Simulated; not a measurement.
`CBP` + dimethylamine → `CN(C)P` + `BC`  (cleavage of the P–B bond)

Calculated with an electronic-structure code (gas phase, PBE0-D4/def2-TZVP geometries, no zero-point term in ΔE). CBS: MP2 limit from def2 TZ/QZ plus the TZ coupled-cluster correction, frozen cores. This one scheme is used for every species. DFT in def2-TZVPP. Each species was taken in one conformer, which may not be the lowest.

Question: Is it downhill or uphill in electronic energy at CCSD(T)/CBS, and by how much? (Best estimate.)

Answer: Computed: Uphill: ΔE = +47.4 kJ/mol.

Question: What do these levels give: PBE-QIDH, r2SCAN, RPA@PBE/def2-TZVPP, HF/def2-SVP, CCSD/def2-SVP, SCS-MP2/def2-QZVPP? (Best estimate.)

Answer: The calculation gave: PBE-QIDH 50.7, r2SCAN 57.6, RPA@PBE/def2-TZVPP 42.5, HF/def2-SVP 46.4, CCSD/def2-SVP 55.3, SCS-MP2/def2-QZVPP 39.0 kJ/mol.

Question: What do rigid-rotor, harmonic-oscillator terms from PBE0-D4/def2-TZVP frequencies (298.15 K, 1 bar) make of the CCSD(T)/CBS value? (Best estimate.)

Answer: The calculation gave: ΔZPE = -7.7 kJ/mol, ΔH = +40.1 kJ/mol, ΔS = -6 J/(mol·K), ΔG = +41.8 kJ/mol.

Largest T1 diagnostic among the species: 0.015.

At CCSD(T), def2-SVP lies +8.8 kJ/mol from the extrapolated value and def2-TZVPP +0.1 kJ/mol. In def2-TZVPP, CCSD(T) changes the Hartree–Fock value by +9.3 kJ/mol (the triples alone add +1.1 kJ/mol) and MP2 changes it by +4.7 kJ/mol. From PBE to PBE0 (25 % exact exchange), in def2-TZVPP and without D4, ΔE moves by −4.1 kJ/mol.

Wall-clock times of runs on species here (7 to 12 atoms): CCSD(T)/def2-SVP single point (4 runs), 0.81 to 3.1 s each; PBE0-D4/def2-TZVP vibrational analysis (4 runs), 38 s to 1.8 min each. They ran on 2 to 4 threads of Arm Neoverse V2 or Intel Xeon Platinum 8375C (where recorded). Some hosts were shared, and the program was a development build.
